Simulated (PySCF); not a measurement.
**BH3Cl− (SMILES [BH3-]Cl): CISD/STO-6G**

What is the energy change on altering one bond length of BH3Cl− at CISD/STO-6G? Input form: a Python script.

The calculation is run with PySCF 2.14.0.

9 further runs of the same task are left out: 1 that didn't finish, 8 set aside as unsound or not needed.

## (1) Starting point

The species is BH3Cl− (5 atoms), meant as a singlet with charge -1. SMILES: `[BH3-]Cl`. The shape is that of a GFN2-xTB optimisation.

Bond lengths: B1–Cl2 1.873 Å, B1–H3 1.208 Å, B1–H4 1.208 Å, B1–H5 1.208 Å. Angles: Cl2–B1–H3 106.7°, Cl2–B1–H4 106.7°, Cl2–B1–H5 106.7°, H3–B1–H4 112.0°, H3–B1–H5 112.2°, H4–B1–H5 112.1°.

## (2) The energy at CISD/STO-6G

Contents of job.py:

```python
from pyscf import gto, ci

system = gto.M(
    atom='''
B        0.082390      -0.047870       0.135930
Cl      -0.845860       0.496450      -1.396970
H        1.223080      -0.254620      -0.203070
H       -0.460100      -1.051350       0.532730
H        0.000500       0.857390       0.931390
''',
    charge=-1,
    verbose=4,
    max_memory=1860,
    basis='sto-6g',
)

mf = system.RHF()
mf.conv_tol = 1e-10
mf.kernel()
if not mf.converged:
    mf = mf.newton().run(mf.mo_coeff, mf.mo_occ)

cisd = ci.CISD(mf, frozen=6)
cisd.kernel()
e_tot = cisd.e_tot
print('E = %.10f Eh' % e_tot)
```

Run with:

```
$ OMP_NUM_THREADS=1 python job.py
```

Output:

```text
PySCF version 2.14.0

[INPUT] num. atoms = 5
[INPUT] num. electrons = 26
[INPUT] charge = -1
[INPUT] spin (= nelec alpha-beta = 2S) = 0
[INPUT] symmetry False subgroup None
[INPUT] Mole.unit = angstrom
[INPUT] Symbol           X                Y                Z      unit          X                Y                Z       unit  Magmom
[INPUT]  1 B      0.082390000000  -0.047870000000   0.135930000000 AA    0.155694535403  -0.090461189583   0.256870472112 Bohr   0.0
[INPUT]  2 Cl    -0.845860000000   0.496450000000  -1.396970000000 AA   -1.598443739725   0.938154534540  -2.639890704234 Bohr   0.0
[INPUT]  3 H      1.223080000000  -0.254620000000  -0.203070000000 AA    2.311286228433  -0.481162065837  -0.383746684115 Bohr   0.0
[INPUT]  4 H     -0.460100000000  -1.051350000000   0.532730000000 AA   -0.869462989912  -1.986763561061   1.006713798340 Bohr   0.0
[INPUT]  5 H      0.000500000000   0.857390000000   0.931390000000 AA    0.000944863062   1.620232281941   1.760072015159 Bohr   0.0

nuclear repulsion = 42.1597479533802
number of shells = 11
number of NR pGTOs = 102
number of NR cGTOs = 17
basis = sto-6g
ecp = {}

******** <class 'pyscf.scf.hf.RHF'> ********
method = RHF
initial guess = minao
damping factor = 0
level_shift factor = 0
DIIS = <class 'pyscf.scf.diis.CDIIS'>
diis_start_cycle = 1
diis_space = 8
diis_damp = 0
SCF conv_tol = 1e-10
SCF conv_tol_grad = None
SCF max_cycles = 50
direct_scf = True
direct_scf_tol = 1e-13
Set gradient conv threshold to 1e-05
Initial guess from minao.
init E= -483.940407562736
  HOMO = -0.313857747827429  LUMO = 0.329241309616763  gap/eV = 17.49962
cycle= 1 E= -484.307282403193  delta_E= -0.367  |g|= 0.176  |ddm|= 2.17
  HOMO = -0.0629269836683101  LUMO = 0.767469094814079  gap/eV = 22.59623
cycle= 2 E= -484.323128292245  delta_E= -0.0158  |g|= 0.0441  |ddm|= 0.329
  HOMO = -0.0800320204525357  LUMO = 0.770036134452006  gap/eV = 23.13153
cycle= 3 E= -484.324192748296  delta_E= -0.00106  |g|= 0.0024  |ddm|= 0.103
  HOMO = -0.0801800244120159  LUMO = 0.767837560913563  gap/eV = 23.07573
cycle= 4 E= -484.32419622232  delta_E= -3.47e-06  |g|= 0.000369  |ddm|= 0.00577
  HOMO = -0.0801474817599344  LUMO = 0.768110407385396  gap/eV = 23.08227
cycle= 5 E= -484.32419629683  delta_E= -7.45e-08  |g|= 3.51e-05  |ddm|= 0.000895
  HOMO = -0.0801561064806197  LUMO = 0.768092655765208  gap/eV = 23.08202
cycle= 6 E= -484.32419629744  delta_E= -6.1e-10  |g|= 4.22e-06  |ddm|= 7.79e-05
  HOMO = -0.0801577331741165  LUMO = 0.768091429689389  gap/eV = 23.08204
cycle= 7 E= -484.324196297451  delta_E= -1.07e-11  |g|= 3.25e-07  |ddm|= 9.99e-06
  HOMO = -0.0801578735555309  LUMO = 0.768091416625534  gap/eV = 23.08204
Extra cycle  E= -484.32419629745  delta_E= 2.27e-13  |g|= 8.28e-08  |ddm|= 5.76e-07
converged SCF energy = -484.32419629745

******** <class 'pyscf.ci.cisd.RCISD'> ********
CISD nocc = 7, nmo = 11
frozen orbitals 6
max_cycle = 50
direct = 0
conv_tol = 1e-09
max_cycle = 50
max_space = 12
lindep = 0
nroots = 1
Init t2, MP2 energy = -0.0451639679775869
RCISD converged
E(RCISD) = -484.3859454750692  E_corr = -0.06174917761874189
E = -484.3859454751 Eh
```

Wall time 0.99 s (1 thread of Arm Neoverse V1, shared host); peak memory 0.12 GiB.

## (3) The distorted shape

Contents of job.py:

```python
from pyscf import gto, ci

system = gto.Mole()
system.atom = '''
B        0.147904      -0.772099      -0.500456
Cl      -0.780346      -0.227779      -2.033356
H        1.288594      -0.978849      -0.839456
H       -0.394586      -1.775579      -0.103656
H        0.000500       0.857390       0.931390
'''
system.basis = 'sto-6g'
system.charge = -1
system.verbose = 3
system.max_memory = 1860
system.build()

calc0 = system.RHF()
calc0.conv_tol = 1e-10
calc0.kernel()
if not calc0.converged:
    calc0 = calc0.newton().run(calc0.mo_coeff, calc0.mo_occ)

cisd = ci.CISD(calc0, frozen=6)
cisd.kernel()
e_tot = cisd.e_tot
print('E = %.10f Eh' % e_tot)
```

Run with:

```
$ OMP_NUM_THREADS=1 python job.py
```

Output:

```text
converged SCF energy = -484.132450459369
E(RCISD) = -484.2357495572389  E_corr = -0.1032990978696264
E = -484.2357495572 Eh
```

It took 0.95 s on 1 thread of Arm Neoverse V1, shared host; peak memory 0.12 GiB.

## (4) Outcome

At CISD/STO-6G, 6 core orbitals frozen:

| quantity | value |
| --- | --- |
| first shape: total energy | -484.38595 Eh |
| first shape: HOMO energy (Hartree–Fock orbitals) | -2.18 eV |
| first shape: LUMO energy (Hartree–Fock orbitals) | 20.90 eV |
| first shape: HOMO–LUMO gap (to an unbound level, set by the basis) | 23.08 eV |
| first shape: correlation energy (6 core orbitals frozen) | -61.7 mEh |
| distorted shape: total energy | -484.23575 Eh |
| distorted shape: HOMO energy (Hartree–Fock orbitals) | 0.53 eV |
| distorted shape: LUMO energy (Hartree–Fock orbitals) | 14.07 eV |
| distorted shape: HOMO–LUMO gap (to an unbound level, set by the basis) | 13.53 eV |
| distorted shape: correlation energy (6 core orbitals frozen) | -103.3 mEh |
| energy change with the B1–H5 bond stretched from 1.208 to 2.174 Å | 4.087 eV |

What this shows: With the B1–H5 bond stretched from 1.208 to 2.174 Å the energy rises by 4.09 eV (394 kJ/mol). The first shape isn't relaxed at this level, so the change isn't measured from a minimum. The minimal basis adds a large error of its own. Mulliken charges (distorted shape) of the mean-field density run from -0.46 on Cl2 to +0.16 on B1; they depend strongly on the basis. The HOMO (distorted shape) lies at positive energy, 0.53 eV: the electron is unbound at this level or held by a compact basis; values depend on the basis.
